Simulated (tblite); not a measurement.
Compound: C₄H₆NO (doublet state).
Cartesian coordinates in Å at the GFN2-xTB level; atoms count from 1:
```
atom  x, y, z in Å
C1    -2.1038    0.1397    0.1133
C2    -0.6536    0.3785    0.3183
C3     0.3149   -0.3173   -0.2723
C4     1.7286   -0.0425   -0.0366
N5     2.6241   -0.7671   -0.6464
O6     2.1951    0.8418    0.7123
H7    -2.5793   -0.0945    1.0654
H8    -2.2751   -0.6783   -0.5815
H9    -2.5768    1.0420   -0.2732
H10   -0.3874    1.1776    0.9989
H11    0.1175   -1.1255   -0.9600
H12    3.5970   -0.5551   -0.4643
```

Structure optimised with GFN2-xTB, isolated species. This method treats the open shell by occupation alone, without spin polarisation.

Take the most abundant isotopes and a rigid rotor. The values belong to one conformer with, in the numbering `[CH3:1]/[CH:2]=[CH:3]/[C:4]([NH:5])=[O:6]`, C2–C3–C4–N5 180°, C3–C4–N5–H 180°.

(1) What are A, B and C (MHz)?

(2) What kind of rotor is it?

(3) What does the inertial defect say?

(4) Estimate the classical rotational partition function at 10 K, 200 K and 298.15 K.

Answers

(1) Ia = 45.40, Ib = 262.00, Ic = 304.29 u·Å²; 505379 MHz·u·Å²/I gives A = 11133, B = 1929, C = 1661 MHz.

(2) A near-prolate asymmetric top; Ray's κ = -0.943.

(3) Not planar: Δ = Ic − Ia − Ib = -3.11 u·Å². For a rigid frame Δ = −2 Σ m c², so Σ m c² = 1.55 u·Å² lies off the ab plane, practically all of it from hydrogen. The atom farthest from that plane is 0.88 Å away.

(4) Point group Cs, symmetry number σ = 1; q = (√π/σ)·√((kT/h)³/(ABC)), k/h = 20836.6 MHz/K: 893 at 10 K, 79800 at 200 K, 145000 at 298.15 K.

For this open shell read J as N, the rotation without spin; fine and hyperfine splittings come on top. Its GFN2-xTB frequencies are all real (lowest 95 cm⁻¹). These are rigid-rotor constants of the computed structure; measured ground-state constants (B0) also hold zero-point vibration.

Wall-clock times with 12 atoms in the input: GFN2-xTB geometry optimisation, 0.08 s; GFN2-xTB harmonic vibrations run, 0.24 s. They ran on one thread of Arm Neoverse V1. This isn't a like-for-like benchmark. The hosts were shared with other jobs, which can slow a run.
